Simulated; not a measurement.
C₃H₄F₂S, SMILES F[C@@H]1C[C@H](F)S1, a geometry optimisation

With the program, Python API.

Interactive session:
```pycon
>>> import itertools
>>> import dft as az
>>> from ase.data import atomic_numbers, covalent_radii
>>> import numpy as np
>>> BASIS = "6-31G*"
>>> XC = "b3lyp"
>>> geometry = (
...     az.Crystal.molecule()
...     .atom("F", (-2.2446, -0.2911, 0.5262))
...     .atom("C", (-1.1098, 0.3257, 0.1379))
...     .atom("C", (-0.0127, -0.5903, -0.4514))
...     .atom("C", (1.1244, 0.2431, 0.1831))
...     .atom("F", (2.1939, -0.4552, 0.6159))
...     .atom("S", (-0.0047, 0.7156, 1.54))
...     .atom("H", (-1.3172, 1.2036, -0.4851))
...     .atom("H", (-0.0583, -1.6269, -0.0912))
...     .atom("H", (0.0081, -0.6267, -1.5457))
...     .atom("H", (1.421, 1.1023, -0.4297))
... )
>>> model = geometry.calculation().basis(gaussian=BASIS).functional(XC)
>>> symbols = [site.symbol for site in geometry.cartesian_sites]
>>> start = np.array([site.position_ang for site in geometry.cartesian_sites], dtype=float)
>>> def progress(event):
...     if event["event"] == "relax_step":
...         row = event["data"]
...         print(f"step {row['step']:3d}  E = {row['lagrangian_ev']:.6f} eV  largest force component {row['allowed_force_max_ev_ang']:.4f} eV/A")
...
>>> report = model.relax(force_tolerance=0.01, max_steps=100).session().plan().execute(on_event=progress).report
step   1  E = -19443.879841 eV  largest force component 1.2428 eV/A
step   2  E = -19444.089905 eV  largest force component 0.6018 eV/A
step   3  E = -19444.126756 eV  largest force component 0.3178 eV/A
step   4  E = -19444.146775 eV  largest force component 0.2104 eV/A
step   5  E = -19444.153948 eV  largest force component 0.1046 eV/A
step   6  E = -19444.160461 eV  largest force component 0.0497 eV/A
step   7  E = -19444.161915 eV  largest force component 0.0259 eV/A
step   8  E = -19444.162107 eV  largest force component 0.0188 eV/A
step   9  E = -19444.162123 eV  largest force component 0.0123 eV/A
step  10  E = -19444.162136 eV  largest force component 0.0008 eV/A
>>> end = np.array(report["positions_ang"])
>>> print("reference energy %16.6f eV" % report["reference_energy_ev"])
reference energy    -19444.162321 eV
>>> print("total energy     %16.6f eV" % report["free_energy_ev"])
total energy        -19444.162321 eV
>>> print("occupied orbitals outside the frozen core (up, down):", report["n_occupied"], " frozen:", report["n_frozen"], " virtual:", report["n_virtual"])
occupied orbitals outside the frozen core (up, down): [28, 28]  frozen: 0  virtual: [74, 74]
>>> # pairs closer than 1.2 times the sum of covalent radii, before or after
>>> radius = [covalent_radii[atomic_numbers[s]] for s in symbols]
>>> span = lambda where, i, j: np.linalg.norm(where[i] - where[j])
>>> bonded = [(i, j) for i, j in itertools.combinations(range(len(symbols)), 2) if min(span(start, i, j), span(end, i, j)) < 1.2 * (radius[i] + radius[j])]
>>> print("pair        before    after (A)")
pair        before    after (A)
>>> for i, j in bonded:
...     print(f"{symbols[i]}{i}-{symbols[j]}{j}".ljust(10), f"{span(start, i, j):8.4f} {span(end, i, j):8.4f}")
...
F0-C1        1.3487   1.3750
C1-C2        1.5459   1.5358
C1-S5        1.8273   1.8489
C1-H6        1.0963   1.0923
C2-C3        1.5460   1.5358
C2-H7        1.0983   1.0933
C2-H8        1.0951   1.0948
C3-F4        1.3486   1.3750
C3-S5        1.8274   1.8489
C3-H9        1.0962   1.0923
```

Caveats:
- Total energies depend on the basis set; only differences at equal settings carry meaning.
- The end point is the stationary point reached from this start; no frequency run checks that it is a minimum, and the basis set is modest.
- b3lyp holds the VWN-RPA fit, as in Gaussian; the form of ORCA and Turbomole is b3lyp5.
- The whole script took 53 s on 1 thread of Arm Neoverse V2, with other jobs on the host, peak memory 0.29 GiB.
